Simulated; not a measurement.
Stretching the O1–O2 bond in H2O2 (SMILES OO) (multiplicity 1 held, fragments rigid). Energies count from the point at 1.450 Å.
Geometry at that point (charge 0, multiplicity 1):
```xyz
4

O     -0.616    -0.058     0.383
O      0.616    -0.054    -0.384
H     -1.193     0.449    -0.206
H      1.192     0.448     0.210
```

Restricted levels (R-, RO-) in cc, def2 and unpolarised 6-31G sets keep to the state of the molecule at rest. U- levels take the lowest unrestricted solution at each point, which mixes spins at long bonds. Active spaces are followed from a long bond inwards. Curves can end on different states.

Frozen-core correlation.

The values were computed with an electronic-structure code. Each number belongs to the level named beside it.

Energies in kcal/mol.

```json
[
 {"R (Å)": "1.160", "U-HF/cc-pVTZ": "42.5", "R-PBE/cc-pVTZ": "55.4", "R-wB97X-V/cc-pVTZ": "51.3", "U-CCSD(T)/cc-pVTZ": "54.3", "FIC-NEVPT4(SD) on CASSCF(6,4)/cc-pVTZ": "55.0", "FIC-MRCISD+Q on CASSCF(6,4)/cc-pVTZ": "53.9"},
 {"R (Å)": "1.305", "U-HF/cc-pVTZ": "3.4", "R-PBE/cc-pVTZ": "10.9", "R-wB97X-V/cc-pVTZ": "8.2", "U-CCSD(T)/cc-pVTZ": "10.0", "FIC-NEVPT4(SD) on CASSCF(6,4)/cc-pVTZ": "10.2", "FIC-MRCISD+Q on CASSCF(6,4)/cc-pVTZ": "9.8"},
 {"R (Å)": "1.450", "U-HF/cc-pVTZ": "0.0", "R-PBE/cc-pVTZ": "0.0", "R-wB97X-V/cc-pVTZ": "0.0", "U-CCSD(T)/cc-pVTZ": "0.0", "FIC-NEVPT4(SD) on CASSCF(6,4)/cc-pVTZ": "0.0", "FIC-MRCISD+Q on CASSCF(6,4)/cc-pVTZ": "0.0"},
 {"R (Å)": "1.595", "U-HF/cc-pVTZ": "7.6", "R-PBE/cc-pVTZ": "4.5", "R-wB97X-V/cc-pVTZ": "7.9", "U-CCSD(T)/cc-pVTZ": "6.0", "FIC-NEVPT4(SD) on CASSCF(6,4)/cc-pVTZ": "4.8", "FIC-MRCISD+Q on CASSCF(6,4)/cc-pVTZ": "4.9"},
 {"R (Å)": "1.741", "U-HF/cc-pVTZ": "6.5", "R-PBE/cc-pVTZ": "15.5", "R-wB97X-V/cc-pVTZ": "22.6", "U-CCSD(T)/cc-pVTZ": "18.2", "FIC-NEVPT4(SD) on CASSCF(6,4)/cc-pVTZ": "14.6", "FIC-MRCISD+Q on CASSCF(6,4)/cc-pVTZ": "14.7"},
 {"R (Å)": "1.958", "U-HF/cc-pVTZ": "1.9", "R-PBE/cc-pVTZ": "34.8", "R-wB97X-V/cc-pVTZ": "47.5", "U-CCSD(T)/cc-pVTZ": "36.9", "FIC-NEVPT4(SD) on CASSCF(6,4)/cc-pVTZ": "28.9", "FIC-MRCISD+Q on CASSCF(6,4)/cc-pVTZ": "29.0"},
 {"R (Å)": "2.176", "U-HF/cc-pVTZ": "-0.9", "R-PBE/cc-pVTZ": "52.4", "R-wB97X-V/cc-pVTZ": "70.6", "U-CCSD(T)/cc-pVTZ": "46.0", "FIC-NEVPT4(SD) on CASSCF(6,4)/cc-pVTZ": "38.5", "FIC-MRCISD+Q on CASSCF(6,4)/cc-pVTZ": "38.4"},
 {"R (Å)": "2.538", "U-HF/cc-pVTZ": "-2.6", "R-PBE/cc-pVTZ": "74.0", "R-wB97X-V/cc-pVTZ": "100.9", "U-CCSD(T)/cc-pVTZ": "49.6", "FIC-NEVPT4(SD) on CASSCF(6,4)/cc-pVTZ": "46.0", "FIC-MRCISD+Q on CASSCF(6,4)/cc-pVTZ": "45.7"},
 {"R (Å)": "2.901", "U-HF/cc-pVTZ": "-2.7", "R-PBE/cc-pVTZ": "87.3", "R-wB97X-V/cc-pVTZ": "122.1", "U-CCSD(T)/cc-pVTZ": "50.6", "FIC-NEVPT4(SD) on CASSCF(6,4)/cc-pVTZ": "48.6", "FIC-MRCISD+Q on CASSCF(6,4)/cc-pVTZ": "48.2"},
 {"R (Å)": "3.336", "U-HF/cc-pVTZ": "-2.5", "R-PBE/cc-pVTZ": "96.2", "R-wB97X-V/cc-pVTZ": "139.5", "U-CCSD(T)/cc-pVTZ": "51.2", "FIC-NEVPT4(SD) on CASSCF(6,4)/cc-pVTZ": "50.0", "FIC-MRCISD+Q on CASSCF(6,4)/cc-pVTZ": "49.2"},
 {"R (Å)": "3.916", "U-HF/cc-pVTZ": "-2.3", "R-PBE/cc-pVTZ": "101.8", "R-wB97X-V/cc-pVTZ": "154.0", "U-CCSD(T)/cc-pVTZ": "51.6", "FIC-NEVPT4(SD) on CASSCF(6,4)/cc-pVTZ": "50.7", "FIC-MRCISD+Q on CASSCF(6,4)/cc-pVTZ": "49.7"},
 {"R (Å)": "4.641", "U-HF/cc-pVTZ": "-2.1", "R-PBE/cc-pVTZ": "104.3", "R-wB97X-V/cc-pVTZ": "164.2", "U-CCSD(T)/cc-pVTZ": "51.9", "FIC-NEVPT4(SD) on CASSCF(6,4)/cc-pVTZ": "51.1", "FIC-MRCISD+Q on CASSCF(6,4)/cc-pVTZ": "50.0"}
]
```

Doubts at one or more of the structures used: a spin-contaminated determinant (U-HF/cc-pVTZ, U-CCSD(T)/cc-pVTZ); a restricted determinant that unrestricted orbitals would lower (R-PBE/cc-pVTZ, R-wB97X-V/cc-pVTZ); T1 above 0.05 (U-CCSD(T)/cc-pVTZ); the program's own flag: other amplitudes (U-CCSD(T)/cc-pVTZ); active orbitals that take no part (FIC-NEVPT4(SD) on CASSCF(6,4)/cc-pVTZ, FIC-MRCISD+Q on CASSCF(6,4)/cc-pVTZ).
